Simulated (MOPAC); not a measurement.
# One shape, several levels: C3H3F3 (SMILES CC(F)=C(F)F)

Aim: a comparison of 5 runs (AM1, PM6, PM6-D3H4, PM7, RM1) of C3H3F3. 

The results are computed with MOPAC 23.2.5.

5 further runs of the same task are left out: 2 that didn't finish, 3 set aside as unsound or not needed.

## (1) Starting point

C3H3F3 has 9 atoms, charge 0, and is taken as a singlet. SMILES: `CC(F)=C(F)F`. The coordinates come from a GFN2-xTB relaxation.

Bond lengths: C1–C2 1.487 Å, C2–F3 1.348 Å, C2–C4 1.326 Å, C4–F5 1.326 Å, C4–F6 1.331 Å, C1–H7 1.089 Å, C1–H8 1.089 Å, C1–H9 1.085 Å. Some angles: C1–C2–F3 115.3°, C1–C2–C4 126.2°, F3–C2–C4 118.5°, C2–C4–F5 126.4°, C2–C4–F6 122.9°, F5–C4–F6 110.7°, C2–C1–H7 109.7°, C2–C1–H8 109.6°, C2–C1–H9 110.2°, H7–C1–H8 108.0°.

## (2) Energy and gradient at AM1 (run 1)

calc.mop

```
AM1 DISP GRADIENTS BONDS 1SCF AUX(PRECISION=6) THREADS=1
gradient of C3H3F3

C -0.183810 1 -0.924470 1 0.706030 1
C 0.334750 1 -0.052470 1 -0.381260 1
F 1.244910 1 -0.623940 1 -1.194530 1
C -0.015680 1 1.205790 1 -0.609540 1
F 0.443180 1 1.987510 1 -1.576790 1
F -0.904590 1 1.855050 1 0.138170 1
H 0.639640 1 -1.248700 1 1.340970 1
H -0.644710 1 -1.811950 1 0.274790 1
H -0.913690 1 -0.386800 1 1.302150 1
```

Command:

```console
$ mopac calc.mop
```

calc.out:

```text
MOPAC v23.2.5
AM1 CALCULATION RESULTS
[...]
           Empirical Formula: C3 H3 F3  =     9 atoms
      MOLECULAR POINT GROUP   :   Cs
[...]
     SCF FIELD WAS ACHIEVED
[...]
                              SUM =       -131.96209 KCAL/MOL = FINAL HEAT OF FORMATION
          TOTAL ENERGY            =      -1880.69782 EV
          ELECTRONIC ENERGY       =      -5113.06948 EV
          CORE-CORE REPULSION     =       3232.37166 EV
          COSMO AREA              =        112.94 SQUARE ANGSTROMS
          COSMO VOLUME            =         97.87 CUBIC ANGSTROMS
          GRADIENT NORM           =        110.16972          =       36.72324 PER ATOM
          IONIZATION POTENTIAL    =          9.896506 EV
          HOMO LUMO ENERGIES (EV) =         -9.897  0.010
          NO. OF FILLED LEVELS    =         18
          MOLECULAR WEIGHT        =         96.0519         POINT GROUP:  Cs
[...]
 DIPOLE           X         Y         Z       TOTAL
 POINT-CHG.    -0.661    -1.316     1.492     2.096
 HYBRID         0.065     0.203    -0.184     0.282
 SUM           -0.597    -1.113     1.308     1.818
[...]
 * JOB ENDED NORMALLY *
[...]
```

Run time: 0.04 s. Hardware: 1 thread of Arm Neoverse V1, shared host.

## (3) Energy and forces at PM6 (run 2)

calc.mop

```
PM6 1SCF BONDS GRADIENTS DISP AUX(PRECISION=6) THREADS=1
C3H3F3, PM6

C     -0.183810 1    -0.924470 1     0.706030 1
C      0.334750 1    -0.052470 1    -0.381260 1
F      1.244910 1    -0.623940 1    -1.194530 1
C     -0.015680 1     1.205790 1    -0.609540 1
F      0.443180 1     1.987510 1    -1.576790 1
F     -0.904590 1     1.855050 1     0.138170 1
H      0.639640 1    -1.248700 1     1.340970 1
H     -0.644710 1    -1.811950 1     0.274790 1
H     -0.913690 1    -0.386800 1     1.302150 1
```

Command:

```console
$ mopac calc.mop
```

calc.out:

```text
MOPAC v23.2.5
PM6 CALCULATION RESULTS
[...]
           Empirical Formula: C3 H3 F3  =     9 atoms
      MOLECULAR POINT GROUP   :   Cs
[...]
     SCF FIELD WAS ACHIEVED
[...]
     *    WARNING - An energy term is incorrect or missing!
     *    FINAL HEAT OF FORMATION     =   -134.14492 KCAL/MOL
     *    SUM OF CONTRIBUTIONS TO HoF =   -134.15732 KCAL/MOL
     *                     DIFFERENCE =      0.01240 KCAL/MOL
          TOTAL ENERGY            =      -1821.10297 EV
          ELECTRONIC ENERGY       =      -4995.38589 EV
          CORE-CORE REPULSION     =       3174.28292 EV
          COSMO AREA              =        112.94 SQUARE ANGSTROMS
          COSMO VOLUME            =         97.87 CUBIC ANGSTROMS
          GRADIENT NORM           =         60.98765          =       20.32922 PER ATOM
          IONIZATION POTENTIAL    =         10.473978 EV
          HOMO LUMO ENERGIES (EV) =        -10.474  0.169
          NO. OF FILLED LEVELS    =         18
          MOLECULAR WEIGHT        =         96.0519         POINT GROUP:  Cs
[...]
 DIPOLE           X         Y         Z       TOTAL
 POINT-CHG.    -0.684    -1.615     1.676     2.426
 HYBRID         0.104     0.274    -0.269     0.398
 SUM           -0.580    -1.342     1.407     2.029
[...]
 * JOB ENDED NORMALLY *
[...]
```

Wall time 0.04 s (1 thread of Arm Neoverse V1, shared host).

Run 3 isn't shown in full; the table further down has it.

## (4) Energy and gradient at PM7 (run 4)

job.mop

```
PM7 1SCF DISP GRADIENTS BONDS AUX(PRECISION=9) THREADS=1
C3H3F3, PM7

C -0.183810 1 -0.924470 1 0.706030 1
C 0.334750 1 -0.052470 1 -0.381260 1
F 1.244910 1 -0.623940 1 -1.194530 1
C -0.015680 1 1.205790 1 -0.609540 1
F 0.443180 1 1.987510 1 -1.576790 1
F -0.904590 1 1.855050 1 0.138170 1
H 0.639640 1 -1.248700 1 1.340970 1
H -0.644710 1 -1.811950 1 0.274790 1
H -0.913690 1 -0.386800 1 1.302150 1
```

Command:

```console
$ mopac job.mop
```

job.out:

```text
MOPAC v23.2.5
PM7 CALCULATION RESULTS
[...]
           Empirical Formula: C3 H3 F3  =     9 atoms
      MOLECULAR POINT GROUP   :   Cs
[...]
     SCF FIELD WAS ACHIEVED
[...]
     *    WARNING - An energy term is incorrect or missing!
     *    FINAL HEAT OF FORMATION     =   -132.56359 KCAL/MOL
     *    SUM OF CONTRIBUTIONS TO HoF =   -132.57599 KCAL/MOL
     *                     DIFFERENCE =      0.01240 KCAL/MOL
          TOTAL ENERGY            =      -1805.56927 EV
          ELECTRONIC ENERGY       =      -4986.28609 EV
          CORE-CORE REPULSION     =       3180.71682 EV
          COSMO AREA              =        112.94 SQUARE ANGSTROMS
          COSMO VOLUME            =         97.87 CUBIC ANGSTROMS
          GRADIENT NORM           =         88.66032          =       29.55344 PER ATOM
          IONIZATION POTENTIAL    =         10.585139 EV
          HOMO LUMO ENERGIES (EV) =        -10.585 -0.003
          NO. OF FILLED LEVELS    =         18
          MOLECULAR WEIGHT        =         96.0519         POINT GROUP:  Cs
[...]
 DIPOLE           X         Y         Z       TOTAL
 POINT-CHG.    -0.748    -1.707     1.803     2.593
 HYBRID         0.122     0.334    -0.322     0.480
 SUM           -0.627    -1.373     1.480     2.114
[...]
 * JOB ENDED NORMALLY *
[...]
```

It took 0.05 s on 1 thread of Arm Neoverse V1, shared host.

## (5) Energy and forces at RM1 (run 5)

job.mop

```
RM1 GRADIENTS 1SCF DISP BONDS AUX(PRECISION=6) T=10M THREADS=1
RM1 gradient

C     -0.183810 1    -0.924470 1     0.706030 1
C      0.334750 1    -0.052470 1    -0.381260 1
F      1.244910 1    -0.623940 1    -1.194530 1
C     -0.015680 1     1.205790 1    -0.609540 1
F      0.443180 1     1.987510 1    -1.576790 1
F     -0.904590 1     1.855050 1     0.138170 1
H      0.639640 1    -1.248700 1     1.340970 1
H     -0.644710 1    -1.811950 1     0.274790 1
H     -0.913690 1    -0.386800 1     1.302150 1
```

Command:

```console
$ mopac job.mop
```

job.out:

```text
MOPAC v23.2.5
RM1 CALCULATION RESULTS
[...]
           Empirical Formula: C3 H3 F3  =     9 atoms
      MOLECULAR POINT GROUP   :   Cs
[...]
     SCF FIELD WAS ACHIEVED
[...]
                              SUM =       -132.25416 KCAL/MOL = FINAL HEAT OF FORMATION
          TOTAL ENERGY            =      -1880.47324 EV
          ELECTRONIC ENERGY       =      -5138.27610 EV
          CORE-CORE REPULSION     =       3257.80286 EV
          COSMO AREA              =        112.94 SQUARE ANGSTROMS
          COSMO VOLUME            =         97.87 CUBIC ANGSTROMS
          GRADIENT NORM           =        101.29571          =       33.76524 PER ATOM
          IONIZATION POTENTIAL    =         10.234219 EV
          HOMO LUMO ENERGIES (EV) =        -10.234  0.131
          NO. OF FILLED LEVELS    =         18
          MOLECULAR WEIGHT        =         96.0519         POINT GROUP:  Cs
[...]
 DIPOLE           X         Y         Z       TOTAL
 POINT-CHG.    -0.770    -1.569     1.757     2.478
 HYBRID         0.095     0.277    -0.260     0.391
 SUM           -0.676    -1.292     1.497     2.090
[...]
 * JOB ENDED NORMALLY *
[...]
```

It took 0.04 s on 1 thread of Arm Neoverse V1, shared host.

## (6) All runs side by side

| run | level | heat of formation (kcal/mol) | dipole moment (D) | HOMO energy (eV) | LUMO energy (eV) | wall time |
| --- | --- | --- | --- | --- | --- | --- |
| 1 | AM1 | -131.96 | 1.82 | -9.90 | 0.01 | 0.04 s |
| 2 | PM6 | -134.14 | 2.03 | -10.47 | 0.17 | 0.04 s |
| 3 | PM6-D3H4 | -129.09 | 2.03 | -10.47 | 0.17 | 0.04 s |
| 4 | PM7 | -132.56 | 2.11 | -10.59 | 0.00 | 0.05 s |
| 5 | RM1 | -132.25 | 2.09 | -10.23 | 0.13 | 0.04 s |

## (7) Outcome

```
                                        quantity            value
                             run 5: total energy     -69.10612 Eh
                            run 5: dipole moment           2.09 D
                              run 5: HOMO energy        -10.23 eV
                              run 5: LUMO energy          0.13 eV
                            run 5: HOMO–LUMO gap         10.37 eV
run 5: heat of formation at this unrelaxed shape  -132.3 kcal/mol
                 run 5: largest force on an atom       3.025 eV/Å
```

In words: The dipole moment (its size) runs from 1.82 D (AM1) to 2.11 D (PM7). The HOMO–LUMO gap runs from 9.91 eV (AM1) to 10.64 eV (PM6). Force-field and semi-empirical energies have zeros of their own, so their totals don't compare. All runs together took 0.21 s, the longest 0.05 s.
